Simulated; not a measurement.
Input file:

```yaml
crystal:
  periodic: [false, false, false]
  atoms:
    - {symbol: Ge, position_ang: [0.000000, -0.063681, 1.632720]}
    - {symbol: Na, position_ang: [0.000000, 0.037099, -5.220652]}
    - {symbol: H, position_ang: [0.000000, 3.743172, 1.409632]}
basis:
  gaussian: {orbitals: cc-pVDZ}
correlation: {method: sc_nevpt2, electrons: outside_noble_gas, active_space: {window: {electrons: 2, orbitals: 2}}}
```

```sh
$ dft run in.yaml --threads 1 --pin off --events-out ev --progress --plain --max-ram 2393MiB
```

Task: Roughly how long does this take on 1 thread of Arm Neoverse V1, shared host, and how much host memory?

Result: 6 s wall and 0.11 GiB.

```
541 factors; integrals over basis functions are off by at most 2.2e-4 eV
mean field evaluation 1: about -60880.7701 eV, gradient 1.7e1 eV
mean field evaluation 2: about -60880.7712 eV, gradient 1.7e1 eV
mean field evaluation 4: about -60884.4769 eV, gradient 5.1e0 eV
mean field evaluation 8: about -60884.7002 eV, gradient 2.0e-1 eV
mean field evaluation 16: about -60884.7539 eV, gradient 6.2e-1 eV
mean field evaluation 32: about -60884.6930 eV, gradient 6.1e-1 eV
mean field evaluation 64: about -60884.6267 eV, gradient 4.3e-1 eV
mean field evaluation 96: about -60884.6277 eV, gradient 2.4e0 eV
mean field evaluation 128: about -60884.6534 eV, gradient 2.9e0 eV
mean field evaluation 160: about -60884.4771 eV, gradient 5.0e0 eV
mean field evaluation 192: about -60884.7061 eV, gradient 3.8e-1 eV
mean field -60884.79081252 eV, -2237.4747931666 hartree, gradient 2.0e-6 eV, S^2 0.000000; 17 other end points of the search recorded, 0 dependent functions left out; unrestricted orbitals would lower it
reference -60884.79081252 eV, -2237.4747931666 hartree; 22, 22 occupied and 28, 28 virtual orbitals, 541 factors
state -60887.72592803 eV, -2237.5826566721 hartree
state -60887.72592803 eV, -2237.5826566721 hartree; corrected -60889.07886322 eV, -2237.6323761232 hartree
Total energy: -60889.07886322 eV, -2237.6323761232 hartree
```

Natural occupations: 1.0091 0.9909.
